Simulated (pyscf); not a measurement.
A first-order saddle from PySCF, ωB97X-D3(BJ)/def2-SVP:

```
Si
O 1 1.6272
H 2 0.9664 1 112.66
O 1 1.6352 2 127.45 3 -66.68
H 4 0.9668 1 113.13 2 65.52
O 1 1.6401 2 105.05 3 168.20
H 6 0.9635 1 116.01 2 157.84
H 1 1.6399 2 109.26 3 68.48
C 8 1.3439 1 104.90 2 -72.18
O 9 1.2425 8 111.84 1 0.21
F 9 1.3425 10 119.46 8 -112.33
F 9 1.3447 10 119.34 8 112.08
```

Surface: singlet, charge 0. Lowest wavenumbers (cm⁻¹): 393i, 61, 133, 167, 225.

### Question
What reaction is this the transition state of?

### Answer
HO–Si(OH)(OH)–O–CH(F)–F ⇌ O=C(F)–F + HO–SiH(OH)–OH, an elimination read from left to right: C–H, O–Si broken and H–Si formed. At ωB97M-D3(BJ)/def2-TZVP it lies +278.3 kJ/mol from the left side (each side as separated species at their lowest minima found). On the product side the descent ends in a complex (not fully relaxed), 25.4 kJ/mol under the separated species and 124.2 kJ/mol under the saddle at ωB97X-D3(BJ)/def2-TZVP. This is the saddle that the search found; another between the same sides may lie lower.
